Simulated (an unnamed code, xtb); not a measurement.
## Ranking isomers of C4H5Cl

12 gas-phase structures of C4H5Cl, from a drawn sample of its isomers (lower ones may exist). Each was relaxed with GFN2-xTB; where two conformers were screened, the lower at r2SCAN-D4/def2-SVP is listed:

A. `C#CCCCl`, a singlet
B. `C=C/C=C\Cl`, a singlet
C. `Cl[C@]12C[C@H]1C2`, a singlet
D. `C=CC(=C)Cl`, a singlet
E. `C#C[C@H](C)Cl`, a singlet
F. `C=C=CCCl`, a singlet
G. `ClC=C1CC1`, a singlet
H. `CC1=C(Cl)C1`, a singlet
I. `CC#CCCl`, a singlet
J. `ClC1=CCC1`, a singlet
K. `Cl[C@H]1[C@H]2C[C@@H]12`, a singlet
L. `C=C1C[C@@H]1Cl`, a singlet

Question: Estimate their order in r2SCAN-D4/def2-SVP energy at these geometries, lowest first.

Answer: Calculated order at r2SCAN-D4/def2-SVP: B (0.0), D (0.3), J (7.0), F (15.3), G (16.2), I (16.3), L (19.2), A (20.0), K (20.3), E (20.9), C (24.5), H (28.4) kcal/mol. Less than 1 kcal/mol parts B and D; F and G; G and I; L and A; A and K; K and E, so the order within those pairs means little.

Energies above the lowest of each column, in kcal/mol; the last columns are at PBE-D3(BJ)/def2-SVP geometries and were run for some of them only (a dash: not run or not comparable):

```csv
structure,GFN2-xTB,HF/STO-3G,r2SCAN-D4/def2-SVP,PBE-D3(BJ)/def2-SVP,CCSD(T)/def2-SVP + ΔMP2/def2-TZVPP
B,6.3,16.0,0.0,0.0,0.5
D,5.7,16.1,0.3,0.6,0.0
J,0.0,0.0,7.0,5.5,9.1
F,17.9,25.8,15.3,15.4,–
G,9.4,19.7,16.2,15.6,–
I,9.9,9.6,16.3,16.8,–
L,13.1,22.4,19.2,–,–
A,16.2,14.5,20.0,–,–
K,18.7,25.2,20.3,–,–
E,14.6,15.6,20.9,–,–
C,19.0,28.5,24.5,–,–
H,24.8,34.0,28.4,–,–
```

CCSD(T)/def2-SVP + ΔMP2/def2-TZVPP puts D lowest of those it was run on, with B within 1 kcal/mol; GFN2-xTB picks J, HF/STO-3G picks J. CCSD(T)/def2-SVP + ΔMP2/def2-TZVPP orders those it was run on as D (0.0), B (0.5), J (9.1) kcal/mol. Less than 1 kcal/mol parts D and B, so the order within that pair means little. Flexible structures stand in one conformer each, not always the lowest. Frequencies (PBE-D3(BJ)/def2-SVP) were run for B, D, J alone. ΔMP2 is the change of the MP2 energy from the smaller to the larger basis.

Over these structures GFN2-xTB departs from r2SCAN-D4/def2-SVP by 3.9 kcal/mol on average once a common shift is removed. The r2SCAN-D4/def2-SVP energy: about 1.4 s on a shared host (unnamed code, xtb 6.7.1).

Hardware used for the timed runs behind this: 2 threads of Intel Xeon at 2.7 GHz. The machines were shared, and the unnamed code was a development build.
